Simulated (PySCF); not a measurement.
Gas-phase reaction: SiH2F2 + 2 CH2CHF = CH3SiF3 + HF + C3H4 (propyne)

Energies from PySCF, thermal terms from the rigid-rotor harmonic-oscillator model, ideal gas at 1 bar. † marks an energy on the PBE0/def2-TZVP geometry and frequencies; other levels use their own. 6-31G* has spherical d functions here. All species are closed-shell singlets. B3LYP is the form with VWN-RPA correlation. The harmonic model lacks anharmonicity and excited electronic states, which grow with temperature; levels with a mode under 35 cm⁻¹ are left out. Internal rotation in CH3SiF3 is treated as a harmonic vibration of one conformer, which makes the entropy rough.

| level | ΔE electronic, kJ | ΔH°(298 K), kJ | ΔS°(298 K), J/K | ΔG°(2500 K), kJ |
|---|---|---|---|---|
| B3LYP/6-31G* | -217 | -212 | -30 | -175 |
| B3LYP/def2-TZVP† | -265 | -259 | -31 | -218 |
| HF/6-31G* | -247 | -244 | -33 | -206 |
| PBE0/def2-QZVP† | -285 | -279 | -31 | -237 |
| LDA/def2-TZVP† | -265 | -259 | -31 | -218 |
| ωB97X-V/def2-TZVP† | -275 | -269 | -31 | -228 |
ΔH° is lowest at PBE0/def2-QZVP† and highest at B3LYP/6-31G*. No reference value is set beside these.
